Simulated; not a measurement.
**How the surface energy of the (11-20) face (lowest termination tried) of wurtzite CdSe moves with the method**

No measured value is used here.

Q: Put these levels in order of the surface energy of the (11-20) face (lowest termination tried) that they give for wurtzite CdSe, smallest first: PBE, PBEsol, r²SCAN.

A: PBE (0.23 J/m²), PBEsol (0.30 J/m²), r²SCAN (0.33 J/m²)

Computed faces are unreconstructed. Each level is taken at its own relaxed cell. The program's density-functional and Hartree–Fock values are scalar-relativistic unless marked +SOC, with PAW data made under PBE.
